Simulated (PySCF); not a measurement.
Symmetry of computed structures. Computed, not measured: PySCF 2.14.0, PBE0-D3(BJ)/def2-SVP geometry optimisation, gas phase. The symmetry is that of the one conformer found, every atom within 0.08 Å of its image; none is proved a minimum here. Atoms past krypton carry def2 core potentials. The geometries of the anions come from a basis without diffuse functions.

Task: Point group, rotor type and polarity of `C1C[C@H]2CC[C@@H]1O2`?

Result: C2v; asymmetric top; symmetry number 2; 4 operations, which sort the 17 atoms into 6 sets; dipole 1.52 D, along c, the twofold axis; A, B, C = 3975, 3326, 2871 MHz.

Task: What symmetry has `[BH2:1][C@@H:2]1[CH2:3][C:4]12[CH2:5][CH2:6]2` with H–B1–C2–C3 -148° and 32°?

Result: C1; asymmetric top; symmetry number 1; this conformer is chiral (no improper operation); dipole 1.31 D; A, B, C = 6591, 2937, 2572 MHz.

Task: Point group, rotor type and polarity of `[CH3:1][BH2-:2][CH2:3][Cl:4]` (charge -1) with C1–B2–C3–Cl4 180°?

Result: Cs; near-prolate asymmetric top; symmetry number 1; 2 operations, which sort the 11 atoms into 8 sets; dipole about the centre of mass 4.11 D, in the ab plane, which is the mirror.

Task: What symmetry has `[F:1][C:2]([F:3])([F:4])[CH:5]1[O:6][CH2:7][CH2:8][CH2:9][O:10]1` with C2–C5–O6–C7 -81°, C5–O6–C7–C8 -51°, O6–C7–C8–C9 53°, C7–C8–C9–O10 -53°?

Result: Cs; asymmetric top; symmetry number 1; 2 operations, which sort the 17 atoms into 12 sets; dipole 2.62 D, in the ac plane, which is the mirror; heavy atoms equivalent by symmetry: F1/F3, O6/O10, C7/C9.

Task: `[Cl][Zr]([Cl])([Br])[Br]` (ZrBr2Cl2): symmetry, top, dipole?

Result: C2v; asymmetric top; symmetry number 2; 4 operations, which sort the 5 atoms into 3 sets; dipole 0.18 D; A, B, C = 801.3, 556.3, 490.0 MHz.

Task: `[CH3:1][PH:2][CH3:3]` with H–C1–P2–C3 -47° (nearest H), H–C3–P2–C1 49° (nearest H): symmetry, top, dipole?

Result: Cs; asymmetric top; symmetry number 1; 2 operations, which sort the 10 atoms into 6 sets; dipole 1.30 D, in the bc plane, which is the mirror; heavy atoms equivalent by symmetry: C1/C3.

Timing: 6 timed runs behind this (PBE0-D3(BJ)/def2-SVP geometry optimisation; inputs of 5 to 17 atoms) took 7.5 s to 4.3 min of wall time each (median 30 s), on one thread of Arm Neoverse V1 (where recorded). Some hosts were shared with other jobs.
